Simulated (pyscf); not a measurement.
Homolytic dissociation enthalpies at 298 K of Al–As, Al–P, As–Ga, Ga–P, In–P bonds in 6 gas-phase molecules, in kJ/mol. PySCF, gas phase, ωB97X-D3(BJ)/def2-SVP geometries. Correlated levels are frozen-core, on RHF or UHF. ΔMP2 is the change of the MP2 total energy from the triple- to the quadruple-zeta basis. Both columns use the same structures and thermal terms. Rows were drawn at random from the closed-shell molecules with such a bond whose radicals are computed, keep their shape and have no isomer in the data more than 5 kcal/mol lower.

| row | molecule | radicals | B3LYP-D3(BJ)/def2-TZVP | CCSD(T)/def2-TZVPP + ΔMP2(QZVPP) |
|---|---|---|---|---|
| 1 | HO–AlH–AsH₂ | [HO–AlH]• + AsH₂• | 261.7 | 278.9 |
| 2 | HO–GaH–PH₂ | [HO–GaH]• + PH₂• | 257.8 | 281.7 |
| 3 | H₂P–InH₂ | PH₂• + InH₂• | 234.6 | 253.5 |
| 4 | H₂Ga–AsH₂ | GaH₂• + AsH₂• | 252.0 | 274.2 |
| 5 | HO–AlH–PH₂ | [HO–AlH]• + PH₂• | 281.2 | ? |
| 6 | H₂B–PH–GaH₂ | H₂B–PH• + GaH₂• | 303.1 | 328.2 |

Q: Fit a line that carries the B3LYP-D3(BJ) values to the last column and predict row 5.

A: In the 5 complete rows the last column lies 17.2 to 25.1 kJ/mol from B3LYP-D3(BJ) (mean 21.5, median 22.2). Least squares gives y = 0.5 + 1.08·x with residuals of 2.4 kJ/mol (root mean square). For row 5: 0.5 + 1.08 × 281.2 = 304.2 kJ/mol. The computed value is 295.9 kJ/mol, 8.3 under the line. The CCSD(T) − MP2 part came from the unnamed code, without density fitting, on the same reference. The frozen core leaves the outer d or s,p core shells of the metals and heavy elements correlated in the MP2 and CC values, and def2-TZVPP describes them poorly, which can shift differences by a few kcal/mol. Elements up to Kr have no core potential and no relativistic terms here. Elements past Kr carry the def2 core potentials, without spin-orbit coupling.
